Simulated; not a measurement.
Run this with the DFT code, driven from Python and show what comes out.

`methods.py`
```python
# -*- coding: utf-8 -*-
'''H5NSi at several levels of theory.'''

from pathlib import Path
import argparse
import warnings

import dft
import numpy as np

parser = argparse.ArgumentParser(description='H5NSi at several levels of theory.')
parser.add_argument('--basis', required=True, help='basis')
args = parser.parse_args()


def main():
    warnings.simplefilter('ignore', dft.DeckWarning)

    geometry_ang = [
        ('N', (-0.0191, -1.1153, -0.1074)),
        ('Si', (0.1445, 0.608, -0.1519)),
        ('H', (-1.0939, -1.2741, -0.0765)),
        ('H', (0.4206, -1.4305, 0.7277)),
        ('H', (-0.5316, 1.1237, -1.3713)),
        ('H', (-0.4866, 1.1383, 1.0795)),
        ('H', (1.6274, 0.8819, -0.1458)),
    ]
    h5nsi = dft.Crystal.molecule()
    for symbol, xyz in geometry_ang:
        h5nsi = h5nsi.atom(symbol, xyz)

    setup = h5nsi.calculation().basis(gaussian=args.basis)

    print('functional    E (Ha)        dipole (D)   HOMO (eV)  LUMO (eV)')
    for name in ['lc_wpbe', 'hf', 'cam_b3lyp', 'blyp', 'r2scan', 'r2scan0']:
        report = setup.functional(name).forces().orbitals().run(runs_dir='runs').report
        lines = Path(report['orbitals_path']).read_text().splitlines()
        field_of = lambda key: [line.split('=')[1].strip() for line in lines if line.startswith(key)]
        orbitals = [(27.211386 * float(e), s, float(n)) for e, s, n in zip(field_of('Ene='), field_of('Spin='), field_of('Occup='))]
        homo = max(e for e, _, n in orbitals if n > 0.5)
        lumo = min(e for e, _, n in orbitals if n < 0.5)
        dipole = 4.803205 * np.linalg.norm(report['charge_distribution']['dipole_moment_e_ang'])
        print(f'{name:10s} {report["free_energy_ev"] / 27.211386246:14.6f} {dipole:9.3f} {homo:11.3f} {lumo:10.3f}')


if __name__ == '__main__':
    main()
```

`python methods.py --basis def2-SVP` gives:
```text
functional    E (Ha)        dipole (D)   HOMO (eV)  LUMO (eV)
lc_wpbe       -346.992598     1.307     -10.214      2.990
hf            -346.160353     1.343     -11.114      3.905
cam_b3lyp     -347.089993     1.271      -8.755      1.712
blyp          -347.076294     1.218      -5.681     -0.096
r2scan        -347.051828     1.270      -6.217      0.245
r2scan0       -347.042472     1.293      -7.621      0.958
```

Caveats:
- The settings weren't tested for convergence.
- The geometry is a force-field or estimated start, not a minimum of this method, and the basis set is short of its limit. A lower total doesn't mark the better method: functionals have no common bound, and MP2 and coupled cluster aren't variational.
- Levels such as HOMO and LUMO are orbital energies: with these approximate functionals they aren't the ionisation energy and electron affinity, and their gap isn't the fundamental gap.
- Finished in 9.5 s on 1 thread of Arm Neoverse V1, on a shared host, peak memory 0.18 GiB.

(A comment or docstring line of the script was reworded after the run, the code is as it ran; lines on the test bed's own set-up are left out of the output.)
